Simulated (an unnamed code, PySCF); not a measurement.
Reaction (SMILES): CCN + 2 [H][H] (H2) → 2 C (CH4) + N (NH3)
Each molecule is optimised on its own at B3LYP-D3(BJ)/def2-TZVP (unnamed code), one conformer each, not searched for the lowest.

Wanted: energy of full hydrogenation (enthalpy at 298 K, with B3LYP-D3(BJ) rigid-rotor harmonic-oscillator terms from PySCF), in kcal/mol. Cores are frozen in the correlated levels unless marked. No spin-orbit coupling. No relativistic terms. Basis-set limits of correlation are two-point, X^-3; Hartree-Fock from the larger set. The bracket is a focal-point correction in the basis named.

From measured enthalpies of formation at 298 K: -35.2 kcal/mol (CCN -11.3, G2/97 table; [H][H] (H2) 0.0, ATcT 1.112; C (CH4) -17.8, ATcT 1.112; N (NH3) -10.9, ATcT 1.112). It holds spin-orbit effects, and any other conformers, which the calculations lack, and core correlation, which the frozen-core levels lack. This is an older compilation, not checked against later work.

```csv
level,program,energy of full hydrogenation (kcal/mol),error against measurement
HF/6-31G*,unnamed code,-39.7,-4.5
HF/cc-pVDZ,unnamed code,-39.4,-4.2
HF-D4/def2-TZVPD,PySCF + dftd4,-34.5,0.7
CAM-B3LYP-D3(BJ)/def2-TZVPD,unnamed code + dftd3,-35.2,0.0
RPA@PBE/cc-pVTZ,unnamed code,-32.8,2.4
RI-MP2/cc-pVQZ,unnamed code,-33.9,1.3
SCS-MP2/aug-cc-pVDZ,unnamed code,-34.4,0.8
CCSD(T)/STO-3G,unnamed code,-19.5,15.7
CCSD(T)/6-31G,unnamed code,-30.5,4.7
"RI-MP2/CBS(aug-cc-pVTZ,aug-cc-pVQZ)+[CCSD(T)-MP2]/aug-cc-pVTZ",unnamed code,-34.5,0.7
```
